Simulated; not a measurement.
A run for the program: R-RI-MP2/aug-cc-pVQZ on H2O (SMILES O). Files ending in .json are basis or fitting sets from the Basis Set Exchange.

Input:
```yaml
crystal:
  periodic: [false, false, false]
  atoms:
    - {symbol: O, position_ang: [0.13675347, 0.07344211, -0.50661807]}
    - {symbol: H, position_ang: [-0.67679926, 0.52212721, -0.75763626]}
    - {symbol: H, position_ang: [0.11647602, 0.04017528, 0.45891257]}
basis:
  gaussian:
    orbitals: aug-cc-pVQZ
    fitting: {mean_field: def2-universal-JKFIT, correlation: aug-cc-pVQZ-RIFIT.json}
magnetization: {spin_polarized: false}
correlation: {method: mp2, electrons: outside_noble_gas}
scf: {lower_state_search: off}
```

Output:

```
WARN dft: RAYON_NUM_THREADS=1 ignored (pool sized by the plan → 1); use --threads N
Functional definition: HF
these checks for a lower state are left out or cut short: stability, starts, cluster_reference, orbital_swaps, neighbouring_geometries, increment
integrals: 0.06 GiB planned
113 factors; integrals over basis functions are off by at most 2.4e0 eV
328 factors; integrals over basis functions are off by at most 5.5e-1 eV
mean field: 0.16 GiB planned
mean field evaluation 1: about -2067.9591 eV, gradient 3.4e1 eV
mean field evaluation 2: about -2069.1050 eV, gradient 2.3e1 eV
mean field evaluation 4: about -2069.8447 eV, gradient 3.4e-1 eV
mean field evaluation 8: about -2069.8452 eV, gradient 1.2e-6 eV
mean field -2069.84520903 eV, -76.0654084403 hartree, gradient 1.2e-6 eV, S^2 0.000000; 0 other end points of the search recorded, 0 dependent functions left out
1 core orbitals not correlated
reference -2069.84520903 eV, -76.0654084403 hartree; 4, 4 occupied and 167, 167 virtual orbitals, 328 factors
second order -7.79174882 eV of doubles, -0.00000000 eV of singles
Total energy: -2077.63695785 eV, -76.3517499281 hartree
Checks for a lower state left out: stability, starts, cluster_reference, orbital_swaps, neighbouring_geometries, increment
```

The run converged.

Cost: very roughly 0.3 core-seconds.
